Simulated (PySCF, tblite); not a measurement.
# CNOS+: diradical character

Aim: compute the diradical character of CNOS+ (`O=C=N[S+]`).

Computed with tblite 0.8.0 and PySCF 2.14.0 and routines of our own; the level stands in each step. Atoms count from 0.

## 1. The system as given

4 atoms, charge 1, high-spin multiplicity 3; geometry from: distance geometry.

## 2. Optimising the geometry with GFN2-xTB, multiplicity 3

What the job is given:

```
{"job": {"kind": "relax", "method": "GFN2-xTB"}, "charge": 1, "multiplicity": 3}
S      1.979700    -0.325100    -0.301900
N      0.448900     0.564700    -0.579600
C     -0.671100     0.103200    -0.192100
O     -1.757600    -0.342800     0.201900
```

Command:

```
> OMP_NUM_THREADS=1 python exch_run.py task.json out
```

This one command runs all jobs of the session in turn.

The program printed:

```text
step      E/eV     max force
  0    -320.17594    9.212
  1    -320.05675   23.380
  2    -321.36557    3.764
  3    -321.56825    1.542
  4    -321.60769    1.036
  5    -321.64237    1.495
  6    -321.78813    3.004
  7    -321.82949    2.516
  8    -321.90919    1.418
  9    -321.93604    0.374
 10    -321.95495    1.146
 11    -321.96179    0.786
 12    -321.96999    0.180
 13    -321.97073    0.071
 14    -321.97082    0.038
 15    -321.97083    0.019
```

Step by step: (the energy doesn't fall at every step)

| step | energy from step 0 (eV) | largest force (eV/Å) |
| --- | --- | --- |
| 0 | 0.0000 | 9.2119 |
| 1 | 0.1192 | 23.3802 |
| 2 | -1.1896 | 3.7636 |
| 3 | -1.3923 | 1.5415 |
| 4 | -1.4317 | 1.0361 |
| 5 | -1.4664 | 1.4945 |
| 6 | -1.6122 | 3.0044 |
| 7 | -1.6535 | 2.5156 |
| 8 | -1.7332 | 1.4185 |
| 9 | -1.7601 | 0.3737 |
| 10 | -1.7790 | 1.1465 |
| 11 | -1.7858 | 0.7862 |
| 12 | -1.7940 | 0.1797 |
| 13 | -1.7948 | 0.0710 |
| 14 | -1.7949 | 0.0376 |
| 15 | -1.7949 | 0.0186 |

Distances of close pairs at the start and the end, largest changes first:

| bond | before (Å) | after (Å) | change (Å) |
| --- | --- | --- | --- |
| S0–N1 | 1.792 | 1.540 | -0.252 |
| C2–O3 | 1.239 | 1.134 | -0.104 |
| N1–C2 | 1.272 | 1.219 | -0.053 |

The end geometry stands in the next job.

## 3. Relaxing the molecule at PBE0-D3(BJ)/def2-SVP, multiplicity 3

What the job is given:

```
{"job": {"kind": "geom", "xc": "PBE0", "basis": "def2-SVP", "d3": "d3bj", "grid": 1, "mult": 3}, "charge": 1, "multiplicity": 3}
S      2.032436     0.042786    -0.518335
N      0.508228     0.011849    -0.299955
C     -0.698837    -0.010428    -0.129850
O     -1.821459    -0.034661     0.030732
```

The program printed:

```text
step   0  E = -565.31763216  max force = 0.018020
step   1  E = -565.31790251  max force = 0.001695
step   2  E = -565.31790331  max force = 0.000325
optimisation converged
```

Wall time 3.7 s (1 thread of Arm Neoverse V2, shared host); peak memory 0.26 GiB.

Along the way:

| step | energy from step 0 (eV) | largest force component (eV/Å) |
| --- | --- | --- |
| 0 | 0.0000 | 0.9266 |
| 1 | -0.0074 | 0.0872 |
| 2 | -0.0074 | 0.0167 |

Close pairs (by a distance rule), those that changed most:

| bond | before (Å) | after (Å) | change (Å) |
| --- | --- | --- | --- |
| N1–C2 | 1.219 | 1.228 | +0.009 |
| C2–O3 | 1.134 | 1.141 | +0.007 |
| S0–N1 | 1.540 | 1.541 | +0.001 |

The final coordinates are the input of the step that follows.

| at the end point | value |
| --- | --- |
| point group (found at 0.08 Å tolerance) | C∞v |
| ⟨S²⟩ | 2.010 |

## 4. Relaxing the molecule at PBE0-D3(BJ)/def2-SVP, multiplicity 1 (broken symmetry allowed)

What the job is given:

```
{"job": {"kind": "geom", "xc": "PBE0", "basis": "def2-SVP", "d3": "d3bj", "grid": 1, "mult": 1, "from_first": true, "bs": true}, "charge": 1, "multiplicity": 1}
S      2.039309     0.043928    -0.519762
N      0.514286     0.011580    -0.300836
C     -0.701744    -0.011652    -0.128736
O     -1.831482    -0.034310     0.031927
```

The program printed:

```text
step   0  E = -565.30751301  max force = 0.001733
step   1  E = -565.30751454  max force = 0.000120
optimisation converged
```

Wall time 2.7 s (1 thread of Arm Neoverse V2, shared host); peak memory 0.26 GiB.

Along the way:

| step | energy from step 0 (eV) | largest force component (eV/Å) |
| --- | --- | --- |
| 0 | 0.0000 | 0.0891 |
| 1 | 0.0000 | 0.0062 |

Distances of close pairs at the start and the end, largest changes first:

| bond | before (Å) | after (Å) | change (Å) |
| --- | --- | --- | --- |
| N1–C2 | 1.228 | 1.229 | +0.001 |
| S0–N1 | 1.541 | 1.541 | -0.000 |
| C2–O3 | 1.141 | 1.142 | +0.000 |


| at the end point | value |
| --- | --- |
| point group (found at 0.08 Å tolerance) | C∞v |
| ⟨S²⟩ | 1.009 |

## 5. Diradical character: CASSCF and SC-NEVPT2/def2-TZVP (2,2), geometry of multiplicity 3

What the job is given:

```
{"job": {"kind": "cas", "basis": "def2-TZVP", "active": "magnetic"}, "charge": 1, "high_spin_multiplicity": 3}
S      2.039309     0.043928    -0.519762
N      0.514286     0.011580    -0.300836
C     -0.701744    -0.011652    -0.128736
O     -1.831482    -0.034310     0.031927
```

With the program's defaults for keys left out, this is: CASSCF and SC-NEVPT2/def2-TZVP spin states, gas phase.

The program printed:

```text
start orbitals: natural orbitals of the high-spin HF determinant (converged)
active space: 2 electrons in 2 orbitals, 17 closed; orbitals optimised for multiplicities 3 1
macro   0  E = -564.4171419237  dE =  0.000e+00  |g| = 8.387e-02
macro   1  E = -564.4182717789  dE = -1.130e-03  |g| = 2.007e-02
macro   2  E = -564.4183508538  dE = -7.907e-05  |g| = 9.441e-03
macro   3  E = -564.4183562408  dE = -5.387e-06  |g| = 5.831e-03
macro   4  E = -564.4183582930  dE = -2.052e-06  |g| = 1.246e-03
macro   5  E = -564.4183585007  dE = -2.077e-07  |g| = 6.532e-04
macro   6  E = -564.4183585570  dE = -5.633e-08  |g| = 2.802e-04
CASSCF converged, mean energy = -564.4183585570
2S+1 = 3  root 0  E(CAS) = -564.43758306  E(NEVPT2) = -565.13303396  occupations 1.000 1.000
2S+1 = 1  root 0  E(CAS) = -564.39913406  E(NEVPT2) = -565.10295813  occupations 1.000 1.000
2S+1 = 1  root 1  E(CAS) = -564.39503160  E(NEVPT2) = -565.10170258  occupations 1.000 1.000
2S+1 = 1  root 2  E(CAS) = -564.35658260  E(NEVPT2) = -565.06587491  occupations 1.000 1.000
D(spin-spin) = 0.4254 cm-1, E/D = 0.000
D(spin-orbit) = 9.1583 cm-1, D(total) = 9.5837 cm-1, E/D = 0.000
```

Run time: 3.5 s. Hardware: 1 thread of Arm Neoverse V2, shared host; peak memory 0.33 GiB.

In short:

| quantity | value |
| --- | --- |
| J (CASSCF) | 4219 cm⁻¹ |
| J (NEVPT2) | 3300 cm⁻¹ |
| low less high spin (NEVPT2) | 18.9 kcal/mol |
| diradical index y0 | 1.00 |
| zero-field D | 9.584 cm⁻¹ |

Mulliken spin populations of the high-spin state:

| atom | value (e) |
| --- | --- |
| S0 | 1.62 |
| N1 | 0.22 |
| C2 | 0.09 |
| O3 | 0.07 |

The fields below are evaluated on a grid from the run's orbitals.

The spin density lies nearest to S0 78 %; N1 13 %.

## 6. Diradical character: CASSCF and SC-NEVPT2/def2-TZVP (8,8), geometry of multiplicity 3

What the job is given:

```
{"job": {"kind": "cas", "basis": "def2-TZVP", "active": "natural", "max": 8, "thr": 0.006, "orbitals": "low"}, "charge": 1, "high_spin_multiplicity": 3}
S      2.039309     0.043928    -0.519762
N      0.514286     0.011580    -0.300836
C     -0.701744    -0.011652    -0.128736
O     -1.831482    -0.034310     0.031927
```

Level: CASSCF and SC-NEVPT2/def2-TZVP spin states, gas phase.

The program printed:

```text
start orbitals: natural orbitals of the high-spin HF determinant (converged)
active space: 8 electrons in 8 orbitals, 14 closed; orbitals optimised for multiplicities 1
macro   0  E = -564.4488609822  dE =  0.000e+00  |g| = 1.886e-01
macro   1  E = -564.4669165308  dE = -1.806e-02  |g| = 8.611e-02
macro   2  E = -564.4726869616  dE = -5.770e-03  |g| = 2.228e-01
macro   3  E = -564.4832591078  dE = -1.057e-02  |g| = 8.984e-02
macro   4  E = -564.4859004033  dE = -2.641e-03  |g| = 5.970e-02
macro   5  E = -564.4869550688  dE = -1.055e-03  |g| = 2.718e-02
macro   6  E = -564.4870406139  dE = -8.555e-05  |g| = 1.066e-02
macro   7  E = -564.4870790231  dE = -3.841e-05  |g| = 9.105e-03
macro   8  E = -564.4871116928  dE = -3.267e-05  |g| = 1.165e-02
macro   9  E = -564.4872125296  dE = -1.008e-04  |g| = 2.048e-02
macro  10  E = -564.4880872168  dE = -8.747e-04  |g| = 8.738e-02
macro  11  E = -564.4891469394  dE = -1.060e-03  |g| = 3.619e-02
...
macro  51  E = -564.5008297537  dE = -6.800e-06  |g| = 4.186e-03
macro  52  E = -564.5008327468  dE = -2.993e-06  |g| = 1.969e-03
macro  53  E = -564.5008341750  dE = -1.428e-06  |g| = 8.210e-04
macro  54  E = -564.5008348202  dE = -6.451e-07  |g| = 1.077e-03
macro  55  E = -564.5008351569  dE = -3.367e-07  |g| = 7.045e-04
macro  56  E = -564.5008353330  dE = -1.760e-07  |g| = 2.643e-04
macro  57  E = -564.5008354745  dE = -1.415e-07  |g| = 4.332e-04
macro  58  E = -564.5008355988  dE = -1.244e-07  |g| = 5.465e-04
macro  59  E = -564.5008356869  dE = -8.806e-08  |g| = 3.518e-04
macro  60  E = -564.5008357325  dE = -4.558e-08  |g| = 1.186e-04
CASSCF converged, mean energy = -564.5008357325
2S+1 = 3  root 0  E(CAS) = -564.51890077  E(NEVPT2) = -565.11834506  occupations 1.983 1.953 1.952 1.005 1.004 0.051 0.044 0.008
2S+1 = 3  root 1  E(CAS) = -564.37292967  occupations 1.993 1.959 1.926 1.016 0.994 0.063 0.047 0.002
2S+1 = 1  root 0  E(CAS) = -564.50083573  E(NEVPT2) = -565.08820637  occupations 1.962 1.953 1.910 1.729 0.344 0.051 0.044 0.006
2S+1 = 1  root 1  E(CAS) = -564.48207839  occupations 1.981 1.950 1.950 1.009 1.007 0.052 0.044 0.008
2S+1 = 1  root 2  E(CAS) = -564.45627057  occupations 1.974 1.953 1.943 1.736 0.293 0.056 0.037 0.008
D(spin-spin) = 0.3713 cm-1, E/D = 0.000
D(spin-orbit) = 10.4510 cm-1, D(total) = 10.8223 cm-1, E/D = 0.000
```

Wall time 8.5 s (1 thread of Arm Neoverse V2, shared host); peak memory 0.33 GiB.

J and the spin gap of this run are not to be taken as properties: the orbitals were optimised for multiplicity 1 alone, so the other state lies too high.

## 7. Diradical character: HF/def2-TZVP, geometry of multiplicity 3

What the job is given:

```
{"job": {"kind": "bs", "xc": "HF", "basis": "def2-TZVP", "rks": true, "grid": 1}, "charge": 1, "high_spin_multiplicity": 3}
S      2.039309     0.043928    -0.519762
N      0.514286     0.011580    -0.300836
C     -0.701744    -0.011652    -0.128736
O     -1.831482    -0.034310     0.031927
```

Method: HF/def2-TZVP high-spin, broken-symmetry and restricted single points, gas phase.

The program printed:

```text
high-spin state, multiplicity 3
final grid: 45160 points
cycle   1  E = -564.2153699022  dE =  1.503e+00  |g| = 6.293e-01  |ddm| = 1.581e+00
cycle   2  E = -564.3070250815  dE = -9.166e-02  |g| = 5.983e-01  |ddm| = 6.919e-01
cycle   3  E = -564.4400881428  dE = -1.331e-01  |g| = 8.623e-02  |ddm| = 2.875e-01
cycle   4  E = -564.4465234109  dE = -6.435e-03  |g| = 3.845e-02  |ddm| = 1.020e-01
cycle   5  E = -564.4488799380  dE = -2.357e-03  |g| = 2.101e-02  |ddm| = 5.987e-02
cycle   6  E = -564.4496085013  dE = -7.286e-04  |g| = 1.035e-02  |ddm| = 3.308e-02
cycle   7  E = -564.4498563929  dE = -2.479e-04  |g| = 5.046e-03  |ddm| = 2.073e-02
cycle   8  E = -564.4499134292  dE = -5.704e-05  |g| = 2.545e-03  |ddm| = 1.026e-02
cycle   9  E = -564.4499253506  dE = -1.192e-05  |g| = 1.571e-03  |ddm| = 3.947e-03
cycle  10  E = -564.4499329014  dE = -7.551e-06  |g| = 1.065e-03  |ddm| = 3.371e-03
cycle  11  E = -564.4499381373  dE = -5.236e-06  |g| = 4.857e-04  |ddm| = 3.810e-03
cycle  12  E = -564.4499392916  dE = -1.154e-06  |g| = 2.088e-04  |ddm| = 2.136e-03
cycle  13  E = -564.4499394118  dE = -1.202e-07  |g| = 1.204e-04  |ddm| = 5.504e-04
cycle  14  E = -564.4499394425  dE = -3.065e-08  |g| = 6.255e-05  |ddm| = 2.465e-04
cycle  15  E = -564.4499394513  dE = -8.827e-09  |g| = 2.394e-05  |ddm| = 1.372e-04
converged SCF energy = -564.4499394513

broken-symmetry state, M_S = 0, start: spins of the second site flipped
final grid: 21800 points
cycle   1  E = -564.4313783173  dE = -1.424e-02  |g| = 5.122e-02  |ddm| = 1.004e-01
cycle   2  E = -564.4339801199  dE = -2.602e-03  |g| = 2.367e-02  |ddm| = 4.080e-02
cycle   3  E = -564.4347748698  dE = -7.947e-04  |g| = 8.498e-03  |ddm| = 3.335e-02
cycle   4  E = -564.4348392494  dE = -6.438e-05  |g| = 5.353e-03  |ddm| = 6.069e-03
cycle   5  E = -564.4349046127  dE = -6.536e-05  |g| = 2.772e-03  |ddm| = 8.742e-03
cycle   6  E = -564.4349288154  dE = -2.420e-05  |g| = 1.573e-03  |ddm| = 6.250e-03
cycle   7  E = -564.4349350349  dE = -6.219e-06  |g| = 4.805e-04  |ddm| = 3.844e-03
cycle   8  E = -564.4349356531  dE = -6.182e-07  |g| = 2.439e-04  |ddm| = 1.101e-03
cycle   9  E = -564.4349357723  dE = -1.192e-07  |g| = 8.896e-05  |ddm| = 4.803e-04
cycle  10  E = -564.4349357918  dE = -1.953e-08  |g| = 4.473e-05  |ddm| = 1.786e-04
cycle  11  E = -564.4349357951  dE = -3.273e-09  |g| = 1.234e-05  |ddm| = 8.208e-05
converged SCF energy = -564.4349357951

<S^2> high spin = 2.0586, broken symmetry = 1.0521
E(HS) - E(BS) = -3292.92 cm-1
J_noodleman = 3292.92 cm-1
J_unprojected = 1646.46 cm-1
J_yamaguchi = 3271.47 cm-1

restricted closed-shell singlet
final grid: 21800 points
cycle   1  E = -564.3834932184  dE = -7.559e-03  |g| = 4.459e-02  |ddm| = 1.257e-01
cycle   2  E = -564.3849501862  dE = -1.457e-03  |g| = 2.292e-02  |ddm| = 5.013e-02
cycle   3  E = -564.3855121353  dE = -5.619e-04  |g| = 1.880e-02  |ddm| = 3.499e-02
cycle   4  E = -564.3857464421  dE = -2.343e-04  |g| = 6.484e-03  |ddm| = 2.526e-02
cycle   5  E = -564.3857964603  dE = -5.002e-05  |g| = 3.047e-03  |ddm| = 1.461e-02
cycle   6  E = -564.3858027199  dE = -6.260e-06  |g| = 1.025e-03  |ddm| = 4.376e-03
cycle   7  E = -564.3858036347  dE = -9.147e-07  |g| = 2.642e-04  |ddm| = 1.826e-03
cycle   8  E = -564.3858036971  dE = -6.242e-08  |g| = 1.048e-04  |ddm| = 3.858e-04
cycle   9  E = -564.3858037069  dE = -9.850e-09  |g| = 1.894e-05  |ddm| = 1.971e-04
converged SCF energy = -564.3858037069
```

It took 2.1 s on 1 thread of Arm Neoverse V2, shared host; peak memory 0.33 GiB.

In short:

| quantity | value |
| --- | --- |
| J (Yamaguchi) | 3271 cm⁻¹ |
| low less high spin, projected | 19.3 kcal/mol |
| closed shell less high spin (no spin gap: the broken-symmetry state lies far lower) | 40.2 kcal/mol |

## 8. Diradical character: PBE/def2-TZVP, geometry of multiplicity 3

What the job is given:

```
{"job": {"kind": "bs", "xc": "PBE", "basis": "def2-TZVP", "rks": true, "grid": 1}, "charge": 1, "high_spin_multiplicity": 3}
S      2.039309     0.043928    -0.519762
N      0.514286     0.011580    -0.300836
C     -0.701744    -0.011652    -0.128736
O     -1.831482    -0.034310     0.031927
```

Method: PBE/def2-TZVP high-spin, broken-symmetry and restricted single points, gas phase.

The program printed:

```text
high-spin state, multiplicity 3
final grid: 21800 points
cycle   1  E = -565.5974166779  dE = -1.804e-02  |g| = 2.898e-01  |ddm| = 5.045e-01
cycle   2  E = -565.3923087583  dE =  2.051e-01  |g| = 7.716e-01  |ddm| = 5.480e-01
cycle   3  E = -565.6316930802  dE = -2.394e-01  |g| = 8.480e-02  |ddm| = 3.832e-01
cycle   4  E = -565.6322430787  dE = -5.500e-04  |g| = 7.268e-02  |ddm| = 7.186e-02
cycle   5  E = -565.6344578607  dE = -2.215e-03  |g| = 1.521e-02  |ddm| = 4.233e-02
cycle   6  E = -565.6345101502  dE = -5.229e-05  |g| = 9.618e-03  |ddm| = 1.408e-02
cycle   7  E = -565.6345711050  dE = -6.095e-05  |g| = 1.296e-03  |ddm| = 7.640e-03
cycle   8  E = -565.6345719909  dE = -8.859e-07  |g| = 5.758e-04  |ddm| = 1.519e-03
cycle   9  E = -565.6345721898  dE = -1.989e-07  |g| = 1.561e-04  |ddm| = 4.944e-04
cycle  10  E = -565.6345722021  dE = -1.231e-08  |g| = 4.290e-05  |ddm| = 1.176e-04
cycle  11  E = -565.6345722033  dE = -1.151e-09  |g| = 7.158e-06  |ddm| = 4.068e-05
converged SCF energy = -565.6345722033

broken-symmetry state, M_S = 0, start: spins of the second site flipped
final grid: 21800 points
cycle   1  E = -565.6257592605  dE = -2.527e-03  |g| = 2.263e-02  |ddm| = 6.286e-02
cycle   2  E = -565.6234907956  dE =  2.268e-03  |g| = 6.966e-02  |ddm| = 5.983e-02
cycle   3  E = -565.6260714104  dE = -2.581e-03  |g| = 5.504e-03  |ddm| = 4.493e-02
cycle   4  E = -565.6260408131  dE =  3.060e-05  |g| = 1.009e-02  |ddm| = 7.527e-03
cycle   5  E = -565.6260830426  dE = -4.223e-05  |g| = 1.796e-03  |ddm| = 5.411e-03
cycle   6  E = -565.6260841526  dE = -1.110e-06  |g| = 7.563e-04  |ddm| = 1.464e-03
cycle   7  E = -565.6260844913  dE = -3.387e-07  |g| = 1.432e-04  |ddm| = 5.878e-04
cycle   8  E = -565.6260844990  dE = -7.674e-09  |g| = 5.880e-05  |ddm| = 1.277e-04
converged SCF energy = -565.6260844990

<S^2> high spin = 2.0044, broken symmetry = 1.0056
E(HS) - E(BS) = -1862.84 cm-1
J_noodleman = 1862.84 cm-1
J_unprojected = 931.42 cm-1
J_yamaguchi = 1865.04 cm-1

restricted closed-shell singlet
final grid: 21800 points
cycle   1  E = -565.5871639429  dE =  5.658e-03  |g| = 1.908e-01  |ddm| = 1.789e+00
cycle   2  E = -565.5830759125  dE =  4.088e-03  |g| = 2.179e-01  |ddm| = 1.794e+00
cycle   3  E = -565.5915980452  dE = -8.522e-03  |g| = 1.508e-01  |ddm| = 1.679e-01
cycle   4  E = -565.5944460456  dE = -2.848e-03  |g| = 1.002e-01  |ddm| = 1.776e+00
cycle   5  E = -565.5937658506  dE =  6.802e-04  |g| = 1.153e-01  |ddm| = 1.778e+00
cycle   6  E = -565.5946296596  dE = -8.638e-04  |g| = 9.999e-02  |ddm| = 2.793e-02
cycle   7  E = -565.5903510940  dE =  4.279e-03  |g| = 1.559e-01  |ddm| = 1.780e+00
cycle   8  E = -565.5903485348  dE =  2.559e-06  |g| = 1.560e-01  |ddm| = 2.457e-05
cycle   9  E = -565.5946981395  dE = -4.350e-03  |g| = 9.707e-02  |ddm| = 4.989e-02
cycle  10  E = -565.5904934031  dE =  4.205e-03  |g| = 1.541e-01  |ddm| = 1.780e+00
cycle  11  E = -565.5901265193  dE =  3.669e-04  |g| = 1.582e-01  |ddm| = 3.688e-03
cycle  12  E = -565.5888314310  dE =  1.295e-03  |g| = 1.717e-01  |ddm| = 1.136e-02
cycle  13  E = -565.5907076119  dE = -1.876e-03  |g| = 1.514e-01  |ddm| = 1.785e+00
cycle  14  E = -565.5907996255  dE = -9.201e-05  |g| = 1.506e-01  |ddm| = 6.807e-03
cycle  15  E = -565.5908077263  dE = -8.101e-06  |g| = 1.505e-01  |ddm| = 8.775e-04
cycle  16  E = -565.5913800862  dE = -5.724e-04  |g| = 1.437e-01  |ddm| = 6.617e-03
cycle  17  E = -565.5919332849  dE = -5.532e-04  |g| = 1.369e-01  |ddm| = 1.012e-02
cycle  18  E = -565.5930476646  dE = -1.114e-03  |g| = 1.227e-01  |ddm| = 1.780e+00
cycle  19  E = -565.5931795922  dE = -1.319e-04  |g| = 1.206e-01  |ddm| = 1.368e-02
cycle  20  E = -565.5917131257  dE =  1.466e-03  |g| = 1.398e-01  |ddm| = 2.211e-02
cycle  21  E = -565.5887235463  dE =  2.990e-03  |g| = 1.732e-01  |ddm| = 2.885e-02
cycle  22  E = -565.5943374316  dE = -5.614e-03  |g| = 1.028e-01  |ddm| = 1.781e+00
cycle  23  E = -565.5924185974  dE =  1.919e-03  |g| = 1.307e-01  |ddm| = 2.433e-02
cycle  24  E = -565.5902157080  dE =  2.203e-03  |g| = 1.569e-01  |ddm| = 2.516e-02
cycle  25  E = -565.5902091954  dE =  6.513e-06  |g| = 1.570e-01  |ddm| = 9.471e-03
cycle  26  E = -565.5909850440  dE = -7.758e-04  |g| = 1.482e-01  |ddm| = 8.931e-03
cycle  27  E = -565.5937571414  dE = -2.772e-03  |g| = 1.120e-01  |ddm| = 4.816e-02
cycle  28  E = -565.5885441308  dE =  5.213e-03  |g| = 1.749e-01  |ddm| = 1.782e+00
cycle  29  E = -565.5880897197  dE =  4.544e-04  |g| = 1.793e-01  |ddm| = 6.485e-03
cycle  30  E = -565.5884473024  dE = -3.576e-04  |g| = 1.757e-01  |ddm| = 3.265e-03
cycle  31  E = -565.5889152318  dE = -4.679e-04  |g| = 1.711e-01  |ddm| = 3.941e-03
cycle  32  E = -565.5897720895  dE = -8.569e-04  |g| = 1.622e-01  |ddm| = 8.697e-03
cycle  33  E = -565.5946397994  dE = -4.868e-03  |g| = 9.813e-02  |ddm| = 3.558e-01
cycle  34  E = -565.5946268382  dE =  1.296e-05  |g| = 9.782e-02  |ddm| = 1.729e+00
cycle  35  E = -565.5914351396  dE =  3.192e-03  |g| = 1.454e-01  |ddm| = 6.921e-01
SCF not converged, last energy = -565.5914351396
restart with level shift 0.3
final grid: 21800 points
cycle   1  E = -565.5967154869  dE = -3.894e-03  |g| = 3.195e-02  |ddm| = 9.613e-02
cycle   2  E = -565.5970431572  dE = -3.277e-04  |g| = 2.851e-02  |ddm| = 3.937e-02
cycle   3  E = -565.5973059083  dE = -2.628e-04  |g| = 6.650e-03  |ddm| = 2.133e-02
cycle   4  E = -565.5973405129  dE = -3.460e-05  |g| = 5.365e-03  |ddm| = 9.254e-03
cycle   5  E = -565.5973552940  dE = -1.478e-05  |g| = 1.937e-03  |ddm| = 5.756e-03
cycle   6  E = -565.5973592623  dE = -3.968e-06  |g| = 1.225e-03  |ddm| = 3.472e-03
cycle   7  E = -565.5973606307  dE = -1.368e-06  |g| = 8.603e-04  |ddm| = 1.755e-03
cycle   8  E = -565.5973611648  dE = -5.341e-07  |g| = 5.466e-04  |ddm| = 1.031e-03
cycle   9  E = -565.5973613659  dE = -2.011e-07  |g| = 3.373e-04  |ddm| = 6.002e-04
cycle  10  E = -565.5973614365  dE = -7.066e-08  |g| = 2.437e-04  |ddm| = 3.736e-04
cycle  11  E = -565.5973614671  dE = -3.054e-08  |g| = 1.648e-04  |ddm| = 2.239e-04
cycle  12  E = -565.5973614794  dE = -1.230e-08  |g| = 1.159e-04  |ddm| = 1.374e-04
cycle  13  E = -565.5973614846  dE = -5.214e-09  |g| = 8.033e-05  |ddm| = 8.599e-05
level shift removed, Fock matrix diagonalised once more
converged SCF energy = -565.5973614846
```

It took 16 s on 1 thread of Arm Neoverse V2, shared host; peak memory 0.37 GiB.

In short:

| quantity | value |
| --- | --- |
| J (Yamaguchi) | 1865 cm⁻¹ |
| low less high spin, projected | 10.7 kcal/mol |
| closed shell less high spin (no spin gap: the broken-symmetry state lies far lower) | 23.4 kcal/mol |

(Part 1 of 4 ends here.)
